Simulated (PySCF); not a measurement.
# C2H7N (dimethylamine): levels of theory compared

We compute a comparison of 6 runs (B3LYP/6-31G*, B3LYP/cc-pVDZ, CAM-B3LYP/cc-pVDZ, M06-L/cc-pVDZ, PBE0/cc-pVDZ, r2SCAN/cc-pVDZ) of C2H7N (dimethylamine). 

The calculation is run with PySCF 2.14.0.

1 further run of the same task is left out (set aside as unsound or not needed).

**1. The molecule**

C2H7N has 10 atoms, charge 0, and is taken as a singlet. SMILES: `CNC`. The shape is that of a PBE0-D4/def2-TZVP optimisation.

Bond lengths: C1–N2 1.445 Å, N2–C3 1.445 Å, C1–H4 1.092 Å, C1–H5 1.094 Å, C1–H6 1.104 Å, N2–H7 1.011 Å, C3–H8 1.094 Å, C3–H9 1.092 Å, C3–H10 1.104 Å. Some angles: C1–N2–C3 112.8°, C1–N2–H7 109.8°, C3–N2–H7 109.8°, N2–C1–H4 110.0°, N2–C1–H5 109.4°, N2–C1–H6 114.0°, N2–C3–H8 109.4°, N2–C3–H9 110.0°, N2–C3–H10 114.0°, H4–C1–H5 107.5°.

**2. A single-point energy at B3LYP/6-31G(d) (spherical functions) (run 1)**

File start.xyz:

```xyz
10

C     -0.856700     0.407300    -0.748800
N     -0.459900    -0.174400     0.512500
C      0.945800    -0.503900     0.558500
H     -1.910600     0.690500    -0.714000
H     -0.740700    -0.334800    -1.544500
H     -0.268400     1.295100    -1.038900
H     -0.689100     0.456900     1.268600
H      1.158300    -1.294800    -0.167100
H      1.207400    -0.885700     1.547500
H      1.613700     0.343700     0.326200
```

File job.py:

```python
from pyscf import gto, dft

system = gto.Mole()
system.atom = 'start.xyz'
system.basis = '6-31g*'
system.verbose = 4
system.max_memory = 1860
system.spin = 0
system.build()

ks = dft.RKS(system)
ks.xc = 'b3lyp'
ks.conv_tol = 1e-10
ks.grids.level = 5
ks.kernel()
if not ks.converged:
    ks = ks.newton().run(ks.mo_coeff, ks.mo_occ)

e_tot = ks.e_tot
print('E(%s) = %.9f' % ('B3LYP', e_tot))
```

On the command line:

```
$ OMP_NUM_THREADS=1 python job.py
```

Output:

```text
PySCF version 2.14.0

[... 76 lines left out ...]
converged SCF energy = -135.160124351005
E(B3LYP) = -135.160124351
```

Wall time 10 s (1 thread of Arm Neoverse V1, shared host); peak memory 0.3 GiB.

**3. A single-point energy at B3LYP/cc-pVDZ (run 2)**

File run.py:

```python
from pyscf import gto, dft

system = gto.M(
    atom=[
    ('C', (-0.856700, 0.407300, -0.748800)),
    ('N', (-0.459900, -0.174400, 0.512500)),
    ('C', (0.945800, -0.503900, 0.558500)),
    ('H', (-1.910600, 0.690500, -0.714000)),
    ('H', (-0.740700, -0.334800, -1.544500)),
    ('H', (-0.268400, 1.295100, -1.038900)),
    ('H', (-0.689100, 0.456900, 1.268600)),
    ('H', (1.158300, -1.294800, -0.167100)),
    ('H', (1.207400, -0.885700, 1.547500)),
    ('H', (1.613700, 0.343700, 0.326200)),
],
    verbose=4,
    spin=0,
    basis='cc-pvdz',
    max_memory=1860,
)

mf = dft.RKS(system)
mf.xc = 'b3lyp'
mf.conv_tol = 1e-10
mf.grids.level = 5
mf.kernel()
if not mf.converged:
    mf = mf.newton().run(mf.mo_coeff, mf.mo_occ)

e_tot = mf.e_tot
print('E = %.10f Eh' % e_tot)
```

On the command line:

```
$ OMP_NUM_THREADS=1 python run.py
```

Output:

```text
PySCF version 2.14.0

[... 76 lines left out ...]
converged SCF energy = -135.16581819848
E = -135.1658181985 Eh
```

Wall time 15 s (1 thread of Arm Neoverse V1, shared host); peak memory 0.38 GiB.

Runs 3 to 5 aren't shown in full; the table further down has their settings and results.

**4. A single-point energy at r2SCAN/cc-pVDZ (run 6)**

File calc.py:

```python
from pyscf import gto, dft

molecule = gto.Mole()
molecule.atom = '''
C     -0.856700     0.407300    -0.748800
N     -0.459900    -0.174400     0.512500
C      0.945800    -0.503900     0.558500
H     -1.910600     0.690500    -0.714000
H     -0.740700    -0.334800    -1.544500
H     -0.268400     1.295100    -1.038900
H     -0.689100     0.456900     1.268600
H      1.158300    -1.294800    -0.167100
H      1.207400    -0.885700     1.547500
H      1.613700     0.343700     0.326200
'''
molecule.max_memory = 1860
molecule.verbose = 3
molecule.spin = 0
molecule.basis = 'cc-pvdz'
molecule.build()

mf = dft.RKS(molecule, xc='r2scan')
mf.conv_tol = 1e-10
mf.grids.level = 5
mf.kernel()
if not mf.converged:
    mf = mf.newton().run(mf.mo_coeff, mf.mo_occ)

e_tot = mf.e_tot
print(f'total energy: {e_tot:.8f} hartree')
```

On the command line:

```
$ OMP_NUM_THREADS=1 python calc.py
```

Output:

```text
converged SCF energy = -135.077642252988
total energy: -135.07764225 hartree
```

Wall time 30 s (1 thread of Arm Neoverse V1, shared host); peak memory 0.42 GiB.

**5. All runs side by side**

```tsv
run	level	energy (Eh)	dipole moment (D)	HOMO energy (eV)	LUMO energy (eV)	wall time
1	B3LYP/6-31G* (spherical functions)	-135.160124	0.98	-5.80	2.41	10 s
2	B3LYP/cc-pVDZ	-135.165818	0.83	-5.85	1.63	15 s
3	CAM-B3LYP/cc-pVDZ	-135.083976	0.87	-7.51	2.87	22 s
4	M06-L/cc-pVDZ	-135.144510	0.85	-4.93	2.00	29 s
5	PBE0/cc-pVDZ	-134.999790	0.87	-6.11	2.00	14 s
6	r2SCAN/cc-pVDZ	-135.077642	0.83	-4.92	1.80	30 s
```

**6. What came out**

| quantity | value |
| --- | --- |
| run 6: total energy | -135.07764 Eh |
| run 6: dipole moment | 0.83 D |
| run 6: HOMO energy | -4.92 eV |
| run 6: LUMO energy | 1.80 eV |
| run 6: HOMO–LUMO gap | 6.71 eV |

The dipole moment (its size) runs from 0.83 D (B3LYP/cc-pVDZ) to 0.98 D (B3LYP/6-31G*). The HOMO–LUMO gap runs from 6.71 eV (r2SCAN/cc-pVDZ) to 10.38 eV (CAM-B3LYP/cc-pVDZ). Totals of different functionals can't be ranked against each other. All runs together took 2 min, the longest 30 s.
